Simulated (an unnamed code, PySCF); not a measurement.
Species: C2H4F2, net charge 0, singlet state. 
Structure (B3LYP-D3(BJ)/def2-TZVP (unnamed code) minimum search):
SMILES: FC(F)C
```xyz
8

C     -1.3731    -0.0681     0.0292
C      0.0961    -0.0798     0.3399
F      0.7432    -0.9902    -0.4560
F      0.6484     1.1468     0.0727
H     -1.8004    -1.0511     0.2265
H     -1.5204     0.1851    -1.0206
H     -1.8768     0.6705     0.6524
H      0.3352    -0.3259     1.3772
```


Property: enthalpy of formation at 298 K (from the atomisation energy, B3LYP-D3(BJ)/def2-TZVP harmonic zero-point and thermal terms from PySCF, and the atoms' enthalpies of formation in the G2/97 table; no spin-orbit terms, and no core term in the frozen-core levels), in eV. Correlated levels leave the core frozen unless marked. UHF or UKS for open shells. No spin-orbit coupling. Non-relativistic. The coupled-cluster limit lacks core correlation, which all-electron functionals hold. Basis-set limits of correlation are two-point, X^-3; Hartree-Fock from the larger set (for Q and 5 zeta extrapolated as (X+1)exp(-9√X)).

```tsv
level	program	enthalpy of formation at 298 K (eV)
B3LYP-D4/def2-TZVPD	unnamed code + dftd4	-5.14
PBE0/STO-3G	unnamed code	-9.23
HSE06/def2-TZVPD	unnamed code	-5.27
CAM-B3LYP/def2-TZVPD	unnamed code	-5.35
RI-MP2/aug-cc-pVTZ	unnamed code	-5.35
SCS-MP2/aug-cc-pVDZ	unnamed code	-3.59
```

Problem. Predict the CCSD(T)/CBS(cc-pVQZ,cc-pV5Z) result (unnamed code).

Solution. -5.20 eV, so SCS-MP2/aug-cc-pVDZ differs from it by 1.61 eV.
